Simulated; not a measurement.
Input (RI-MP2/aug-cc-pVQZ):
A basis named .json is the Basis Set Exchange file of that set.

Input:
```yaml
crystal:
  periodic: [false, false, false]
  atoms:
    - {symbol: B, position_ang: [-0.03580429, 0.45746409, -0.00863950]}
    - {symbol: F, position_ang: [1.14355334, -0.12987564, 0.01306481]}
    - {symbol: F, position_ang: [-1.10939606, -0.30654481, -0.00482273]}
    - {symbol: H, position_ang: [-0.12839400, 1.64046361, -0.03098121]}
basis:
  gaussian:
    orbitals: aug-cc-pVQZ
    fitting: {mean_field: def2-universal-jkfit, correlation: aug-cc-pVQZ-RIFIT.json}
magnetization: {spin_polarized: true, initial_magnetization: 2}
correlation: {method: mp2, electrons: outside_noble_gas}
```

End of the output:

```
integrals: 0.27 GiB planned
247 factors; integrals over basis functions are off by at most 4.3e0 eV
mean field: 0.72 GiB planned
mean field evaluation 1: about -6095.1077 eV, gradient 1.9e1 eV
mean field evaluation 2: about -6096.7006 eV, gradient 1.0e1 eV
mean field evaluation 4: about -6097.3683 eV, gradient 2.0e0 eV
mean field evaluation 8: about -6097.5111 eV, gradient 3.5e-3 eV
mean field -6097.51109918 eV, -224.0793998535 hartree, gradient 2.4e-6 eV, S^2 2.005154; 0 other end points of the search recorded, 0 dependent functions left out
3 core orbitals not correlated
584 factors; their error is unknown
reference -6097.51109918 eV, -224.0793998535 hartree; 10, 8 occupied and 273, 275 virtual orbitals, 584 factors
second order -17.61651815 eV of doubles, -0.00000000 eV of singles
Total energy: -6115.12761733 eV, -224.7267949546 hartree
```

This state (charge 0, triplet) is run at the relaxed geometry of the species with charge 0 and multiplicity 1, and is a spin state other than that species' own.
